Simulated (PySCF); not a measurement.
C2H6S, charge -1, doublet, at the geometry of the source list (a state made from the parent by changing its charge; the spin is typed, not shown lowest).

Input for PySCF:
```python
from pyscf import gto, scf, solvent

mol = gto.M(
    atom='''
C     1.29300000    0.41710000    0.22150000
S     0.02680000    0.52700000   -1.07460000
C    -1.29150000   -0.40520000   -0.24540000
H     1.53740000   -0.62620000    0.40090000
H     2.16600000    0.94740000   -0.14280000
H     0.92390000    0.88610000    1.12960000
H    -0.95150000   -1.41780000   -0.04640000
H    -2.13930000   -0.42450000   -0.92220000
H    -1.56480000    0.09620000    0.67950000
''',
    basis='6-31g*',
    charge=-1,
    spin=1,
    verbose=4,
)

mf = scf.UHF(mol)
mf = mf.PCM()
mf.with_solvent.method = 'IEF-PCM'
mf.with_solvent.eps = 19.264
mf.kernel()
```

Task: What does this run give for the HOMO energy, total energy, Mulliken (on the basis functions themselves) charges in atom order, number of basis functions?

Result: 
* **HOMO energy**: -1.36 eV
* **total energy**: -476.6648 Eh
* **Mulliken (on the basis functions themselves) charges in atom order**: C1 -0.57, S2 -0.65, C3 -0.57, H4 0.13, H5 0.14, H6 0.13, H7 0.13, H8 0.14, H9 0.13
* **number of basis functions**: 58

These values belong to the state on which the SCF converged, which isn't shown to be the lowest. 6-31G* has no diffuse functions, so it confines the extra electron of this anion: the HOMO energy, total energy and charges depend strongly on the basis and don't show that the anion is stable.
